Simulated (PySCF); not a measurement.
PySCF job for HO, SMILES [OH] (connectivity only; charge and spin as stated), charge -1, multiplicity 1, PBE/def2-TZVPD. Coordinates come from a r2SCAN-D4/def2-TZVPD optimisation. The spin state was assumed, not searched.

```python
import numpy as np
from pyscf import gto, scf, dft, lo
from pyscf.data import radii
from pyscf.prop.polarizability import rks as pol

mol = gto.M(
    atom='''
    O     0.00000000    0.00000000   -0.10747995
    H     0.00000000    0.00000000    0.85983959
    ''',
    basis='def2-TZVPD',
    charge=-1,
    spin=0,
    symmetry=True,
    symmetry_subgroup='C2v',
    max_memory=1600,
    verbose=4,
)
mf = dft.RKS(mol, xc='pbe').density_fit(auxbasis='def2-universal-jkfit')
mf.grids.level = 3
mf.conv_tol = 1e-10
mf.max_cycle = 100
mf.kernel()
mf.analyze()

# [left out here: the lines that compute and print the populations, bond orders and multipoles]
```

Program output:

```
PySCF version 2.14.0

[INPUT] verbose = 4
[INPUT] num. atoms = 2
[INPUT] num. electrons = 10
[INPUT] charge = -1
[INPUT] spin (= nelec alpha-beta = 2S) = 0
[INPUT] symmetry True subgroup C2v
[INPUT] Mole.unit = angstrom
[INPUT] Symbol           X                Y                Z      unit          X                Y                Z       unit  Magmom
[INPUT]  1 O      0.000000000000   0.000000000000  -0.107479950000 AA    0.000000000000   0.000000000000  -0.203107669382 Bohr   0.0
[INPUT]  2 H      0.000000000000   0.000000000000   0.859839590000 AA    0.000000000000   0.000000000000   1.624861336158 Bohr   0.0

nuclear repulsion = 4.37644181917384
point group symmetry = Coov, use subgroup C2v
symmetry origin: [ 0.0000000e+00  0.0000000e+00 -2.0996957e-09]
symmetry axis x: [1. 0. 0.]
symmetry axis y: [0. 1. 0.]
symmetry axis z: [0. 0. 1.]
num. orbitals of irrep A1 = 23
num. orbitals of irrep A2 = 4
num. orbitals of irrep B1 = 11
num. orbitals of irrep B2 = 11
number of shells = 19
number of NR pGTOs = 66
number of NR cGTOs = 49
basis = def2-TZVPD
ecp = {}


[settings echo left out]
init E= -75.626226725444
HOMO (B1) = -0.365504004162334  LUMO (A1) = -0.0141539762846605  gap/eV = 9.56072
cycle= 1 E= -75.4692194244975  delta_E= 0.157  |g|= 1.15  |ddm|= 0.774
HOMO (B1) = 0.25469790670949  LUMO (A1) = 0.259320482707814  gap/eV = 0.12579
cycle= 2 E= -70.1147762024523  delta_E= 5.35  |g|= 3.26  |ddm|= 11.7
HOMO (B1) = -0.0576805360219935  LUMO (A1) = 0.159937239954033  gap/eV = 5.92168
cycle= 3 E= -75.6999759299329  delta_E= -5.59  |g|= 0.434  |ddm|= 11.7
HOMO (B1) = 0.0856437134938795  LUMO (A1) = 0.199305502974745  gap/eV = 3.09289
cycle= 4 E= -75.7552554687426  delta_E= -0.0553  |g|= 0.0801  |ddm|= 0.428
HOMO (B1) = 0.0772429838471847  LUMO (A1) = 0.190458877106792  gap/eV = 3.08076
cycle= 5 E= -75.7567112919203  delta_E= -0.00146  |g|= 0.023  |ddm|= 0.0723
HOMO (B1) = 0.076503460366338  LUMO (A1) = 0.191056847651083  gap/eV = 3.11716
cycle= 6 E= -75.7568046719193  delta_E= -9.34e-05  |g|= 0.01  |ddm|= 0.0149
HOMO (B2) = 0.0769951630394742  LUMO (A1) = 0.191130932759116  gap/eV = 3.10579
cycle= 7 E= -75.7568208429176  delta_E= -1.62e-05  |g|= 0.00483  |ddm|= 0.00339
HOMO (B2) = 0.0774401133703295  LUMO (A1) = 0.191239671734145  gap/eV = 3.09664
cycle= 8 E= -75.7568256334206  delta_E= -4.79e-06  |g|= 0.000723  |ddm|= 0.00236
HOMO (B1) = 0.0775305661984252  LUMO (A1) = 0.191276573660417  gap/eV = 3.09519
cycle= 9 E= -75.7568257472007  delta_E= -1.14e-07  |g|= 5.52e-05  |ddm|= 0.000454
HOMO (B2) = 0.0775377330257014  LUMO (A1) = 0.191278511884825  gap/eV = 3.09504
cycle= 10 E= -75.7568257478615  delta_E= -6.61e-10  |g|= 7.88e-07  |ddm|= 2.98e-05
HOMO (B2) = 0.0775378375783602  LUMO (A1) = 0.1912785240158  gap/eV = 3.09504
cycle= 11 E= -75.7568257478616  delta_E= -1.14e-13  |g|= 2.87e-08  |ddm|= 4.88e-07
HOMO (B2) = 0.0775378269347902  LUMO (A1) = 0.191278520152174  gap/eV = 3.09504
Extra cycle  E= -75.7568257478616  delta_E= 1.42e-14  |g|= 8.76e-08  |ddm|= 7.23e-08
converged SCF energy = -75.7568257478616
**** SCF Summaries ****
Total Energy =                         -75.756825747861555
Nuclear Repulsion Energy =               4.376441819173838
One-electron Energy =                 -116.161866825098031
Two-electron Energy =                   36.028599258062641
Two-electron Coulomb Energy =           45.052256414147685
DFT Exchange-Correlation Energy =       -9.023657156085047
HOMO-LUMO gap [eV] =                     3.095041909320633
Wave-function symmetry = A1
occupancy for each irrep:     A1   A2   B1   B2
                               3    0    1    1
**** MO energy ****
MO #1 (A1 #1), energy= -18.406886409822 occ= 2
MO #2 (A1 #2), energy= -0.521932641408931 occ= 2
MO #3 (A1 #3), energy= -0.0565072839692462 occ= 2
MO #4 (B1 #1), energy= 0.07753782693479 occ= 2
MO #5 (B2 #1), energy= 0.0775378269347902 occ= 2
MO #6 (A1 #4), energy= 0.191278520152174 occ= 0
MO #7 (B1 #2), energy= 0.245328180818123 occ= 0
MO #8 (B2 #2), energy= 0.245328180818123 occ= 0
MO #9 (A1 #5), energy= 0.249945723803457 occ= 0
MO #10 (A1 #6), energy= 0.360863596144931 occ= 0
MO #11 (B1 #3), energy= 0.389815463713013 occ= 0
MO #12 (B2 #3), energy= 0.389815463713014 occ= 0
MO #13 (A1 #7), energy= 0.456499064407502 occ= 0
MO #14 (A1 #8), energy= 0.591437498883636 occ= 0
MO #15 (A2 #1), energy= 0.591437498885291 occ= 0
MO #16 (A1 #9), energy= 0.639775620226494 occ= 0
MO #17 (B1 #4), energy= 0.694864575280385 occ= 0
MO #18 (B2 #4), energy= 0.694864575280385 occ= 0
MO #19 (A1 #10), energy= 0.876153812419137 occ= 0
MO #20 (B1 #5), energy= 0.879935679929086 occ= 0
MO #21 (B2 #5), energy= 0.879935679929084 occ= 0
MO #22 (A1 #11), energy= 0.903439586884545 occ= 0
MO #23 (A1 #12), energy= 1.16521460537673 occ= 0
MO #24 (B1 #6), energy= 1.78865629435121 occ= 0
MO #25 (B2 #6), energy= 1.78865629435121 occ= 0
MO #26 (A1 #13), energy= 1.96278119465705 occ= 0
MO #27 (A2 #2), energy= 1.96433521921394 occ= 0
MO #28 (A1 #14), energy= 1.96433522863998 occ= 0
MO #29 (B1 #7), energy= 2.35891774999877 occ= 0
MO #30 (B2 #7), energy= 2.35891774999878 occ= 0
MO #31 (A1 #15), energy= 2.65262466488061 occ= 0
MO #32 (A1 #16), energy= 2.94189524765294 occ= 0
MO #33 (B1 #8), energy= 2.96325094968722 occ= 0
MO #34 (B2 #8), energy= 2.96325094968722 occ= 0
MO #35 (A1 #17), energy= 3.25141194021882 occ= 0
MO #36 (A1 #18), energy= 4.0296453218729 occ= 0
MO #37 (A1 #19), energy= 5.34688797791684 occ= 0
MO #38 (A2 #3), energy= 5.3468880696659 occ= 0
MO #39 (B1 #9), energy= 5.37895898258651 occ= 0
MO #40 (B2 #9), energy= 5.37895898258651 occ= 0
MO #41 (B1 #10), energy= 5.65651987432732 occ= 0
MO #42 (B2 #10), energy= 5.65651987432732 occ= 0
MO #43 (A1 #20), energy= 6.39319474302359 occ= 0
MO #44 (A2 #4), energy= 6.57503174638755 occ= 0
MO #45 (A1 #21), energy= 6.57503260179378 occ= 0
MO #46 (B1 #11), energy= 6.68463741218755 occ= 0
MO #47 (B2 #11), energy= 6.68463741218756 occ= 0
MO #48 (A1 #22), energy= 7.18595894765874 occ= 0
MO #49 (A1 #23), energy= 43.3811117442183 occ= 0
 ** Mulliken pop on meta-lowdin orthogonal AOs  **
 ** Mulliken pop  **
pop of  0 O 1s            1.99993
pop of  0 O 2s            1.81235
pop of  0 O 3s            0.01106
pop of  0 O 4s            0.00132
pop of  0 O 5s            0.00013
pop of  0 O 6s            0.00001
pop of  0 O 2px           1.90032
pop of  0 O 2py           1.90032
pop of  0 O 2pz           1.42548
pop of  0 O 3px           0.05402
pop of  0 O 3py           0.05402
pop of  0 O 3pz           0.00357
pop of  0 O 4px           0.01272
pop of  0 O 4py           0.01272
pop of  0 O 4pz           0.00149
pop of  0 O 5px           0.00163
pop of  0 O 5py           0.00163
pop of  0 O 5pz           0.00009
pop of  0 O 3dxy          0.00000
pop of  0 O 3dyz          0.00190
pop of  0 O 3dz^2         0.00472
pop of  0 O 3dxz          0.00190
pop of  0 O 3dx2-y2       0.00000
pop of  0 O 4dxy          0.00000
pop of  0 O 4dyz          0.00043
pop of  0 O 4dz^2         0.00045
pop of  0 O 4dxz          0.00043
pop of  0 O 4dx2-y2       0.00000
pop of  0 O 5dxy          0.00000
pop of  0 O 5dyz          0.00003
pop of  0 O 5dz^2         0.00021
pop of  0 O 5dxz          0.00003
pop of  0 O 5dx2-y2       0.00000
pop of  0 O 4f-3          0.00000
pop of  0 O 4f-2          0.00000
pop of  0 O 4f-1          0.00011
pop of  0 O 4f+0          0.00045
pop of  0 O 4f+1          0.00011
pop of  0 O 4f+2          0.00000
pop of  0 O 4f+3          0.00000
pop of  1 H 1s            0.72144
pop of  1 H 2s            0.00663
pop of  1 H 3s            0.00437
pop of  1 H 2px           0.01642
pop of  1 H 2py           0.01642
pop of  1 H 2pz           0.00223
pop of  1 H 3px           0.01242
pop of  1 H 3py           0.01242
pop of  1 H 3pz           0.00407
 [note: PySCF takes these on meta-Lowdin orbitals]
 ** Mulliken atomic charges  **
charge of    0O =     -1.20358
charge of    1H =      0.20358

WARN: System has nonzero charge -1; the dipole moment is origin-dependent.
Location of origin: [0. 0. 0.]

Dipole moment(X, Y, Z, Debye):  0.00000,  0.00000,  1.32128
Mulliken charges [-1.1488  0.1488] spin [0. 0.]
lowdin charges [-0.7364 -0.2636] spin [0. 0.]
meta_lowdin charges [-1.2036  0.2036] spin [0. 0.]
IAO charges [-1.2755  0.2755] spin [0. 0.]
bond order O1-H2: Mayer 1.089, Wiberg (Lowdin) 1.898
dipole / D [0.     0.     1.3213] traceless quadrupole (Buckingham) / D A [[-1.5035  0.      0.    ]
 [ 0.     -1.5035  0.    ]
 [ 0.      0.      3.0069]]
ESP charges [-1.2251  0.2251]
Isotropic polarizability 26.942107767
Polarizability anisotropy 6.79240920475
```

The run converged.
